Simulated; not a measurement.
Cost and error against full CI for [hydrogen fluoride]+ (multiplicity 2, 19 basis functions): one start relaxed (with any descent from a saddle) and its vibrations computed at each level with the program in cc-pVDZ; correlated levels with the program's default frozen cores. Costs are ratios of processor time on one shared machine, given to one figure, and levels within a factor of 2 count as equal; they include the program's searches for a lower electronic state, finite-difference vibrations and, for the cheapest levels, a share of start-up time; FCI started from a pre-relaxed geometry, so its cost is a lower bound. The cheapest run took about 4 core-seconds; the ratios of the correlated levels grow steeply with the size of the molecule.

End geometry at FCI (unrestricted):

```xyz
2

F      0.5035    -0.0050    -0.0182
H     -0.5035     0.0050     0.0182
```
Charge +1, spin multiplicity 2.

```tsv
level	relative cost	geometry steps
HF	1	5
MP2	1	6
r2SCAN	2	6
CCSD(T)	5	6
FCI	40	3
```

Task: With a budget of 3 times the cheapest level, which comes closest to FCI in the wavenumbers?

Result: MP2, 15 cm⁻¹ away on average. MP2, r2SCAN, HF fit the budget; CCSD(T), FCI does not.

```tsv
level	relative cost	geometry steps	largest bond-length error (Å)	mean absolute wavenumber error, modes matched by rank (cm⁻¹)
HF	1	5	0.020	157
MP2	1	6	0.002	15
r2SCAN	2	6	0.012	143
CCSD(T)	5	6	0.000	3
FCI	40	3	zero by definition	zero by definition
```

Full CI is exact within this basis and frozen core, and small bases are far from the limit.

FCI: Full CI is exact only within this basis and frozen core, and gives the lowest state of the symmetry of its starting determinant.
